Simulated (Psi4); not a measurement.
**Si2H3F (SMILES F[Si][SiH3]): U-wB97X-D/cc-pVDZ (sweep point 1)**

Aim: the energy change on altering one bond length of Si2H3F at U-wB97X-D/cc-pVDZ (sweep point 1), from 2 runs. 

Program for the calculation: Psi4 1.11.

## (1) The molecule

The species is Si2H3F (6 atoms), meant as a triplet with charge 0. SMILES: `F[Si][SiH3]`. The coordinates come from a GFN2-xTB relaxation.

Bond lengths: F1–Si2 1.664 Å, Si2–Si3 2.271 Å, Si3–H4 1.471 Å, Si3–H5 1.463 Å, Si3–H6 1.471 Å. Angles: F1–Si2–Si3 109.4°, Si2–Si3–H4 116.3°, Si2–Si3–H5 100.6°, Si2–Si3–H6 116.1°, H4–Si3–H5 109.3°, H4–Si3–H6 104.9°, H5–Si3–H6 109.4°.

## (2) The energy at U-wB97X-D/cc-pVDZ (sweep point 1)

File fh3si2.in:

```
memory 1600 MB

molecule geom {
  0 3
  F      0.57750030    -4.28005960     2.37274012
  Si     2.23507357    -2.19280040     0.70373401
  Si    -0.33419807     1.02065998    -0.51547949
  H     -2.45076691     0.34007511    -2.18471237
  H      1.45756466     2.60171824    -1.90688484
  H     -1.48517356     2.51042557     1.53060257
  units bohr
  symmetry c1
}

set globals {
  basis cc-pVDZ
  reference uks
  puream true
  scf_type pk
  dft_radial_points 99
  dft_spherical_points 590
  maxiter 150
}

energy("wb97x-d")
```

Launch:

```bash
$ psi4 -i fh3si2.in -o fh3si2.out -n 1
```

fh3si2.out:

```text
[...]
  Running in c1 symmetry.
[...]
  Nuclear repulsion =  132.965292049810330
[...]
  Multiplicity = 3
[...]
  Nalpha       = 21
  Nbeta        = 19
[...]
    Number of basis functions: 65
[...]
   @UKS iter   1:  -680.47409537998112   -6.10830e-01   5.48034e-03 ADIIS/DIIS
[...]
   @UKS iter   9:  -680.53386957231680   -3.18358e-08   4.49068e-07 DIIS
[...]
   @S^2 Observed:                2.003828939E+00
[...]
    Orbital Energies [Eh]
    ---------------------
    Alpha Occupied:
       1A    -66.336534     2A    -66.302222     3A    -24.812170
       4A     -5.445797     5A     -5.418541     6A     -3.791631
       7A     -3.790615     8A     -3.789514     9A     -3.764532
      10A     -3.761642    11A     -3.761349    12A     -1.276040
      13A     -0.685994    14A     -0.609169    15A     -0.521190
      16A     -0.518859    17A     -0.491452    18A     -0.449545
      19A     -0.445289    20A     -0.337878    21A     -0.260993
    Alpha Virtual:
      22A      0.049379    23A      0.101856    24A      0.112727
      25A      0.132679    26A      0.146818    27A      0.284623
[...]
  @UKS Final Energy:  -680.53386957231680
   => Energetics <=
    Nuclear Repulsion Energy =            132.9652920498103299
    One-Electron Energy =               -1208.2516325228768892
    Two-Electron Energy =                 433.2295622956596048
    DFT Exchange-Correlation Energy =     -38.4755505989404654
    Empirical Dispersion Energy =          -0.0015407959695256
    VV10 Nonlocal Energy =                  0.0000000000000000
    Total Energy =                       -680.5338695723168030
[...]
 Multipole Moments:
 ------------------------------------------------------------------------------------
     Multipole            Electronic (a.u.)      Nuclear  (a.u.)        Total (a.u.)
 ------------------------------------------------------------------------------------
 L = 1.  Multiply by 2.5417464519 to convert [e a0] to [Debye]
 Dipole X            :          2.5030041           -2.2961328            0.2068713
 Dipole Y            :         -5.7812979            6.2376681            0.4563702
 Dipole Z            :          2.7484893           -3.0727639           -0.3242745
 Magnitude           :                                                    0.5968446
[...]
```

Wall time 17 s (1 thread of AMD EPYC 9B14 (Zen 4), shared host); peak memory 0.92 GiB.

## (3) The distorted shape at the same level

File input.inp:

```
memory 1600 MB

molecule {
  0 3
  F      1.63576772    -3.93977283     3.20734333
  Si     3.29334099    -1.85251364     1.53833722
  Si     0.72406935     1.36094674     0.31912372
  H     -2.45076691     0.34007511    -2.18471237
  H      2.51583207     2.94200500    -1.07228163
  H     -0.42690614     2.85071233     2.36520578
  units au
  symmetry c1
}

set globals {
  basis cc-pVDZ
  reference uks
  puream true
  scf_type pk
  dft_radial_points 99
  dft_spherical_points 590
  maxiter 150
}

energy('wb97x-d')
```

Launch:

```bash
$ psi4 -i input.inp -o input.out -n 1
```

input.out:

```text
[...]
  Running in c1 symmetry.
[...]
  Nuclear repulsion =  130.697967912486575
[...]
  Multiplicity = 3
[...]
  Nalpha       = 21
  Nbeta        = 19
[...]
    Number of basis functions: 65
[...]
   @UKS iter   1:  -680.40360656686778   -7.13365e-01   5.50134e-03 DIIS/ADIIS
[...]
   @UKS iter  12:  -680.46882689804397   -5.77465e-08   3.92220e-07 DIIS
[...]
   @S^2 Observed:                2.032480380E+00
[...]
    Orbital Energies [Eh]
    ---------------------
    Alpha Occupied:
       1A    -66.350842     2A    -66.334023     3A    -24.820880
       4A     -5.458985     5A     -5.443682     6A     -3.804655
       7A     -3.803894     8A     -3.802603     9A     -3.789974
      10A     -3.787084    11A     -3.786412    12A     -1.284211
      13A     -0.683443    14A     -0.609300    15A     -0.528263
      16A     -0.526086    17A     -0.493223    18A     -0.454018
      19A     -0.394029    20A     -0.344126    21A     -0.269344
    Alpha Virtual:
      22A      0.000076    23A      0.055576    24A      0.099291
      25A      0.122853    26A      0.137216    27A      0.266361
[...]
  @UKS Final Energy:  -680.46882689804397
   => Energetics <=
    Nuclear Repulsion Energy =            130.6979679124865754
    One-Electron Energy =               -1203.2715640520650595
    Two-Electron Energy =                 430.4890845099172338
    DFT Exchange-Correlation Energy =     -38.3830296476727000
    Empirical Dispersion Energy =          -0.0012856207099249
    VV10 Nonlocal Energy =                  0.0000000000000000
    Total Energy =                       -680.4688268980439716
[...]
 Multipole Moments:
 ------------------------------------------------------------------------------------
     Multipole            Electronic (a.u.)      Nuclear  (a.u.)        Total (a.u.)
 ------------------------------------------------------------------------------------
 L = 1.  Multiply by 2.5417464519 to convert [e a0] to [Debye]
 Dipole X            :          3.4009361           -2.8072821            0.5936540
 Dipole Y            :         -5.6273006            6.0733076            0.4460071
 Dipole Z            :          3.4613660           -3.4758821           -0.0145161
 Magnitude           :                                                    0.7426696
[...]
```

Run time: 19 s. Hardware: 1 thread of AMD EPYC 9B14 (Zen 4), shared host; peak memory 0.91 GiB.

## (4) Outcome

At U-wB97X-D/cc-pVDZ (sweep point 1):

| quantity | value |
| --- | --- |
| first shape: total energy | -680.53387 Eh |
| first shape: dipole moment | 1.52 D |
| first shape: HOMO energy (highest over α and β) | -7.10 eV |
| first shape: LUMO energy (lowest over α and β) | -2.38 eV |
| first shape: dispersion energy | -4.05 kJ/mol |
| first shape: ⟨S²⟩ | 2.004 |
| distorted shape: total energy | -680.46883 Eh |
| distorted shape: dipole moment | 1.89 D |
| distorted shape: HOMO energy (highest over α and β) | -7.33 eV |
| distorted shape: LUMO energy (lowest over α and β) | -2.72 eV |
| distorted shape: dispersion energy | -3.38 kJ/mol |
| distorted shape: ⟨S²⟩ | 2.032 |
| energy change with the Si3–H4 bond stretched from 1.471 to 2.207 Å | 1.770 eV |

**Reading.** With the Si3–H4 bond stretched from 1.471 to 2.207 Å the energy rises by 1.77 eV (171 kJ/mol). The first shape isn't relaxed at this level, so the change isn't measured from a minimum.
